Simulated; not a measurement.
Method: B3LYP-D3(BJ)/def2-TZVP. No frequencies were computed at this level.

Input:
```yaml
crystal:
  periodic: [false, false, false]
  atoms:
    - { symbol: C, position_ang: [-1.805383, 0.301898, -0.091482] }
    - { symbol: C, position_ang: [-0.498008, 0.481001, -0.244956] }
    - { symbol: C, position_ang: [0.498008, -0.481, 0.174435] }
    - { symbol: C, position_ang: [1.805383, -0.301897, 0.02096] }
    - { symbol: H, position_ang: [-2.202354, -0.590732, 0.364382] }
    - { symbol: H, position_ang: [-2.525153, 1.034925, -0.413048] }
    - { symbol: H, position_ang: [-0.121515, 1.385474, -0.705585] }
    - { symbol: H, position_ang: [0.121514, -1.385474, 0.635061] }
    - { symbol: H, position_ang: [2.525152, -1.034927, 0.342521] }
    - { symbol: H, position_ang: [2.202354, 0.59073, -0.434908] }
basis:
  gaussian: { orbitals: def2-tzvp }
hamiltonian:
  xc: b3lyp
  dispersion: d3bj
relax:
  max_steps: 150
```

Output:

```
Functional definition: B3LYP
984 factors; their error is unknown
mean field evaluation 1: about -4237.1214 eV, gradient 6.2e1 eV
mean field evaluation 2: about -4233.7161 eV, gradient 7.0e1 eV
mean field evaluation 4: about -4246.4598 eV, gradient 6.5e0 eV
mean field evaluation 8: about -4246.5397 eV, gradient 4.4e-2 eV
mean field evaluation 16: about -4246.5397 eV, gradient 5.5e-6 eV
mean field -4246.53968441 eV, -156.0574549942 hartree, gradient 5.5e-6 eV, S^2 0.000000; 0 other end points of the search recorded, 0 dependent functions left out
reference -4246.53993969 eV, -156.0574643754 hartree; 15, 15 occupied and 145, 145 virtual orbitals, 984 factors
relax step   1: F+E_penalty+E_count = -4246.83549148 eV  Δ(F+E_penalty+E_count) = +0.000e0 eV  max|allowed force component| = 1.957e-1 eV/Å  Δτ_max = 0.0000 Å  (27 SCF iters, accepted)
these checks for a lower state are left out or cut short: starts, cluster_reference, orbital_swaps, neighbouring_geometries, increment
984 factors; their error is unknown
mean field -4246.54665852 eV, -156.0577112879 hartree, gradient 8.9e-6 eV, S^2 0.000000; 0 other end points of the search recorded, 0 dependent functions left out
reference -4246.54691442 eV, -156.0577206922 hartree; 15, 15 occupied and 145, 145 virtual orbitals, 984 factors
relax step   2: F+E_penalty+E_count = -4246.84165732 eV  Δ(F+E_penalty+E_count) = -6.166e-3 eV  max|allowed force component| = 5.989e-2 eV/Å  Δτ_max = 0.0104 Å  (31 SCF iters, accepted)
these checks for a lower state are left out or cut short: starts, cluster_reference, orbital_swaps, neighbouring_geometries, increment
984 factors; their error is unknown
mean field -4246.54769667 eV, -156.0577494392 hartree, gradient 8.9e-6 eV, S^2 0.000000; 0 other end points of the search recorded, 0 dependent functions left out
reference -4246.54795281 eV, -156.0577588522 hartree; 15, 15 occupied and 145, 145 virtual orbitals, 984 factors
relax step   3: F+E_penalty+E_count = -4246.84238376 eV  Δ(F+E_penalty+E_count) = -7.264e-4 eV  max|allowed force component| = 1.656e-2 eV/Å  Δτ_max = 0.0060 Å  (31 SCF iters, accepted)
these checks for a lower state are left out or cut short: starts, cluster_reference, orbital_swaps, neighbouring_geometries, increment
984 factors; their error is unknown
mean field evaluation 32: about -4246.5644 eV, gradient 4.5e-4 eV
mean field -4246.54754996 eV, -156.0577440479 hartree, gradient 8.9e-6 eV, S^2 0.000000; 0 other end points of the search recorded, 0 dependent functions left out
reference -4246.54780604 eV, -156.0577534585 hartree; 15, 15 occupied and 145, 145 virtual orbitals, 984 factors
relax step   4: F+E_penalty+E_count = -4246.84231245 eV  Δ(F+E_penalty+E_count) = +7.131e-5 eV  max|allowed force component| = 6.826e-2 eV/Å  Δτ_max = 0.0030 Å  (32 SCF iters, rejected (line search))
these checks for a lower state are left out or cut short: starts, cluster_reference, orbital_swaps, neighbouring_geometries, increment
984 factors; their error is unknown
mean field -4246.54774022 eV, -156.0577510395 hartree, gradient 8.9e-6 eV, S^2 0.000000; 0 other end points of the search recorded, 0 dependent functions left out
reference -4246.54799633 eV, -156.0577604513 hartree; 15, 15 occupied and 145, 145 virtual orbitals, 984 factors
relax step   5: F+E_penalty+E_count = -4246.84242643 eV  Δ(F+E_penalty+E_count) = -4.267e-5 eV  max|allowed force component| = 2.183e-3 eV/Å  Δτ_max = 0.0015 Å  (31 SCF iters, accepted)
984 factors; their error is unknown
mean field evaluation 64: about -4246.5477 eV, gradient 5.3e-4 eV
mean field -4246.54774022 eV, -156.0577510395 hartree, gradient 8.9e-6 eV, S^2 0.000000; 1 other end points of the search recorded, 0 dependent functions left out
reference -4246.54799633 eV, -156.0577604513 hartree; 15, 15 occupied and 145, 145 virtual orbitals, 984 factors
Total energy: -4246.84268255 eV, -156.0685899702 hartree
Atom 0 at    -1.816455     0.303769    -0.091828 Å, force     0.000179    -0.002077     0.000764 eV/Å
Atom 1 at    -0.502965     0.479829    -0.244135 Å, force    -0.000431     0.000927    -0.000332 eV/Å
Atom 2 at     0.502966    -0.479825     0.173620 Å, force     0.000431    -0.000925     0.000338 eV/Å
Atom 3 at     1.816455    -0.303767     0.021309 Å, force    -0.000185     0.002026    -0.000868 eV/Å
Atom 4 at    -2.214770    -0.594033     0.366603 Å, force    -0.001057     0.000352    -0.000013 eV/Å
Atom 5 at    -2.531868     1.046312    -0.418268 Å, force     0.001914     0.001231    -0.000637 eV/Å
Atom 6 at    -0.135700     1.391358    -0.707739 Å, force    -0.002182    -0.000228     0.000236 eV/Å
Atom 7 at     0.135700    -1.391353     0.637226 Å, force     0.002183     0.000237    -0.000217 eV/Å
Atom 8 at     2.531867    -1.046315     0.347738 Å, force    -0.001912    -0.001218     0.000663 eV/Å
Atom 9 at     2.214769     0.594023    -0.437147 Å, force     0.001060    -0.000326     0.000067 eV/Å
Dipole moment:    -0.000000    -0.000002    -0.000005 e Å
```

Cost: very roughly 21 core-seconds.
